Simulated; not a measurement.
System: wurtzite AgI. Method: r²SCAN (PAW).

Numerical settings: plane-wave cutoff 600 eV, 12×12×6 k mesh (along the axes of the cell as run), finite displacements, no spin polarisation, scalar-relativistic PAW data made under PBE.

Cell (measured lattice):

```cif
data_Ag2I2
_chemical_formula_sum 'Ag2 I2'
_space_group_name_H-M_alt 'P 1'
_space_group_IT_number 1
_cell_length_a 4.59100
_cell_length_b 4.59100
_cell_length_c 7.50800
_cell_angle_alpha 90.000
_cell_angle_beta 90.000
_cell_angle_gamma 120.000
loop_
_space_group_symop_operation_xyz
  'x, y, z'
loop_
_atom_site_label
_atom_site_type_symbol
_atom_site_fract_x
_atom_site_fract_y
_atom_site_fract_z
_atom_site_occupancy
Ag1 Ag 0.33333 0.66667 0.00018 1
Ag2 Ag 0.66667 0.33333 0.50018 1
I1 I 0.33333 0.66667 0.37482 1
I2 I 0.66667 0.33333 0.87482 1
```

Q: Give the computed electronic dielectric constant ε∞ (mean over three axes) and dielectric constant ε0 (ions relaxed) (mean over three axes).

A: 
- electronic dielectric constant ε∞ (mean over three axes) = 4.70
- dielectric constant ε0 (ions relaxed) (mean over three axes) = 6.16

Note: the cell isn't this level's own, so it is under some stress, which shifts stiffness and frequencies.

Spin–orbit coupling is not included.

The program is a code for electronic structure.
